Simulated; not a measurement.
Geometry (Å), basis 6-31G*:
```xyz
5

C      0.01221    -0.07367    -1.09843
Cl    -0.00677     0.02758     0.64005
H     -0.00896     1.00453    -1.40636
H      0.96129    -0.49473    -1.43295
H     -0.91049    -0.53661    -1.45094
```

Output of a run of the program:

```
Functional definition: PBE0
integrals: 0.01 GiB planned
406 factors; integrals over basis functions are off by at most 7.0e-4 eV
mean field: 0.12 GiB planned
mean field evaluation 1: about -13587.1977 eV, gradient 3.0e1 eV
mean field evaluation 2: about -13584.1234 eV, gradient 3.6e1 eV
mean field evaluation 4: about -13591.3361 eV, gradient 8.2e-1 eV
mean field evaluation 8: about -13591.4449 eV, gradient 6.7e-2 eV
mean field evaluation 16: about -13591.4450 eV, gradient 1.0e-4 eV
mean field -13591.44504555 eV, -499.4763928115 hartree, gradient 1.2e-5 eV, S^2 0.752858; 1 other end points of the search recorded, 0 dependent functions left out
reference -13591.44506026 eV, -499.4763933522 hartree; 13, 12 occupied and 27, 28 virtual orbitals, 406 factors
Total energy: -13591.44506026 eV, -499.4763933522 hartree
```

Write an input that produces this run.

One answer among several that fit: 
Input:
```yaml
crystal:
  periodic: [false, false, false]
  atoms:
    - {symbol: C, position_ang: [0.01220741, -0.07367186, -1.09843497]}
    - {symbol: Cl, position_ang: [-0.00676974, 0.02757824, 0.64005061]}
    - {symbol: H, position_ang: [-0.00895604, 1.00453448, -1.40635815]}
    - {symbol: H, position_ang: [0.96129142, -0.49472735, -1.43294956]}
    - {symbol: H, position_ang: [-0.91049423, -0.53660614, -1.45094277]}
basis:
  gaussian:
    orbitals: 6-31G*
hamiltonian:
  xc: {name: PBE0}
total_charge: 1
magnetization: {spin_polarized: true, initial_magnetization: 1}
```
